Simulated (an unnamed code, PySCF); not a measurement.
System: C6H11, charge 0, multiplicity 2. It need not be the lowest isomer of its formula. SMILES: C([CH2])CCC=C
Geometry from a B3LYP-D3(BJ)/def2-TZVP (unnamed code) optimisation:
```
C
H 1 1.0929
H 1 1.0939 2 106.48
C 1 1.5335 2 109.41 3 118.48
H 4 1.0937 1 109.69 2 62.32
H 4 1.0965 5 106.75 1 -117.38
C 4 1.4964 5 109.73 6 -118.43
C 7 1.3269 4 125.26 5 -4.82
H 8 1.0825 7 121.75 4 -179.22
H 8 1.0845 9 116.82 7 179.83
H 7 1.0878 8 118.96 9 -0.38
C 1 1.5445 2 109.48 3 -117.90
H 12 1.0948 1 108.15 2 -64.34
H 12 1.0953 13 106.77 1 116.03
C 12 1.4840 13 110.17 14 119.63
H 15 1.0816 12 120.97 13 34.37
H 15 1.0818 16 117.56 12 -170.97
```
Charge 0, spin multiplicity 2.


Wanted: enthalpy of formation at 298 K (from the atomisation energy, B3LYP-D3(BJ)/def2-TZVP harmonic zero-point and thermal terms from PySCF, and the atoms' enthalpies of formation in the G2/97 table; no spin-orbit terms, and no core term in the frozen-core levels), in kcal/mol. Valence correlation only, unless marked. Open shells are spin-unrestricted. Spin-orbit coupling is left out. No relativistic terms. The coupled-cluster limit lacks core correlation, which all-electron functionals hold. CBS marks a two-point X^-3 extrapolation of the correlation energy; Hartree-Fock from the larger set. [CCSD(T)-MP2]/basis is that difference in the basis named.

```json
[
 {"level": "revPBE-D3(BJ)/def2-TZVPD", "program": "unnamed code + dftd3", "enthalpy of formation at 298 K (kcal/mol)": "45.4", "minus last row": "3.1"},
 {"level": "revPBE-D4/def2-TZVPD", "program": "unnamed code + dftd4", "enthalpy of formation at 298 K (kcal/mol)": "40.9", "minus last row": "-1.4"},
 {"level": "r2SCAN/def2-TZVPD", "program": "unnamed code", "enthalpy of formation at 298 K (kcal/mol)": "36.5", "minus last row": "-5.8"},
 {"level": "PBE0/def2-TZVP", "program": "unnamed code", "enthalpy of formation at 298 K (kcal/mol)": "32.2", "minus last row": "-10.1"},
 {"level": "BHLYP/def2-TZVPD", "program": "unnamed code", "enthalpy of formation at 298 K (kcal/mol)": "83.0", "minus last row": "40.7"},
 {"level": "B2GP-PLYP-D4/def2-TZVPD", "program": "unnamed code + dftd4", "enthalpy of formation at 298 K (kcal/mol)": "59.8", "minus last row": "17.5"},
 {"level": "B2PLYP/def2-TZVPD", "program": "unnamed code", "enthalpy of formation at 298 K (kcal/mol)": "60.1", "minus last row": "17.8"},
 {"level": "PBE-QIDH/def2-TZVPD", "program": "unnamed code", "enthalpy of formation at 298 K (kcal/mol)": "46.2", "minus last row": "3.9"},
 {"level": "RPA@PBE/cc-pVTZ", "program": "unnamed code", "enthalpy of formation at 298 K (kcal/mol)": "144.8", "minus last row": "102.5"},
 {"level": "RPA@PBE/cc-pVQZ", "program": "unnamed code", "enthalpy of formation at 298 K (kcal/mol)": "128.2", "minus last row": "85.9"},
 {"level": "RI-MP2/CBS(cc-pVTZ,cc-pVQZ)", "program": "unnamed code", "enthalpy of formation at 298 K (kcal/mol)": "26.8", "minus last row": "-15.5"},
 {"level": "SCS-MP2/cc-pVTZ", "program": "unnamed code", "enthalpy of formation at 298 K (kcal/mol)": "67.6", "minus last row": "25.3"},
 {"level": "CCSD/cc-pVTZ", "program": "unnamed code", "enthalpy of formation at 298 K (kcal/mol)": "97.4", "minus last row": "55.1"},
 {"level": "CCSD(T)/STO-3G", "program": "unnamed code", "enthalpy of formation at 298 K (kcal/mol)": "-30.2", "minus last row": "-72.5"},
 {"level": "RI-MP2/CBS(cc-pVTZ,cc-pVQZ)+[CCSD(T)-MP2]/cc-pVTZ", "program": "unnamed code", "enthalpy of formation at 298 K (kcal/mol)": "42.3", "minus last row": "0.0"}
]
```
